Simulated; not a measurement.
Input for the program: U-HF/def2-TZVPP on C2H (SMILES [C]#C), 2S+1 = 2.

Input:
```yaml
crystal:
  periodic: [false, false, false]
  atoms:
    - {symbol: C, position_ang: [0.00000000, 0.00000000, -0.72794191]}
    - {symbol: C, position_ang: [-0.00000000, -0.00000000, 0.47624275]}
    - {symbol: H, position_ang: [0.00000000, 0.00000000, 1.53186011]}
basis:
  gaussian:
    orbitals: def2-TZVPP
hamiltonian:
  xc: {name: HF}
magnetization: {spin_polarized: true, initial_magnetization: 1}
accuracy: high
phonons: {}
```

The head of its log:

```
WARN dft: RAYON_NUM_THREADS=2 ignored (pool sized by the plan → 2); use --threads N
Functional definition: HF
integrals: 0.06 GiB planned
1156 factors; integrals over basis functions are off by at most 1.9e-9 eV
mean field: 0.16 GiB planned
mean field evaluation 1: about -2070.7935 eV, gradient 1.6e1 eV
mean field evaluation 2: about -2070.7951 eV, gradient 1.6e1 eV
```

Q: Give the final energy of this run.

A: -76.1801 hartree. Its determinant has ⟨S²⟩ = 1.12, a mixture of spin states.
